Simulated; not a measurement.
Reading a saddle point

A first-order saddle point of SiNH5, closed shell, PBE0-D4/def2-TZVP, with one imaginary mode of 1591i cm⁻¹:

```xyz
7
angstrom
Si -0.0394 -0.1731 1.0101
H 0.1312 -1.2531 -0.1866
N 0.1388 -0.0729 -0.8655
H -1.4827 0.1939 1.1328
H 0.6986 0.9773 1.6356
H 1.0790 -0.0414 -1.2344
H -0.5254 0.3693 -1.4920
```

Program: an electronic-structure code. Basis: def2-TZVPP and def2-QZVPP. Cores are frozen in the correlated methods. Extrapolation: Hartree–Fock as exp(−7.88 √X), correlation as X^−2.97.

**Question.** Which contacts change along the imaginary mode, and what lies on either side? (Judge from chemistry; the calculation decides.)

**Answer.** The calculation gives: The step is SiH₂ + NH₃ → SiNH₅ ([NH2][SiH3]), with the molecules in contact on both sides. Shortening one way: Si1–H2, Si1–N3; lengthening the same way: H2–N3.
```
  pair  one side (Å)  saddle (Å)  other side (Å)
Si1–H2          2.57        1.62            1.49
Si1–N3          2.04        1.89            1.72
 H2–N3          1.01        1.36            2.60
```

**Question.** Which side is lower, and how far does the saddle lie above each? (To be estimated.)

**Answer.** The calculation gives: The side with Si1–H2, Si1–N3 short is lower by 155.3 kJ/mol; the saddle lies 315.2 kJ/mol above it and 159.9 kJ/mol above the other (CCSD(T) at an estimated basis limit (MP2 extrapolated from triple and quadruple zeta, plus CCSD(T) − MP2 in triple zeta); electronic energies).

No T1 diagnostic of these runs exceeds 0.014. The restricted Hartree–Fock reference is unstable towards an unrestricted one at one or more of these structures.

Losses and insertions of silylenes and their heavier kin drive the gas-phase chemistry of silicon and germanium vapour deposition.

Labels in which every atom is bracketed show which atoms are joined, not bond orders.

For scale, one of the runs: CCSD(T)/def2-TZVPP, 143 basis functions, launched by `dft run in.yaml --threads 2 --pin off --events-out ev --progress --plain --max-ram 4352MiB`. Time: 7 s of wall clock on 2 CPU threads of an Arm Neoverse V2; the host was shared. Peak host memory: 0.79 GiB.
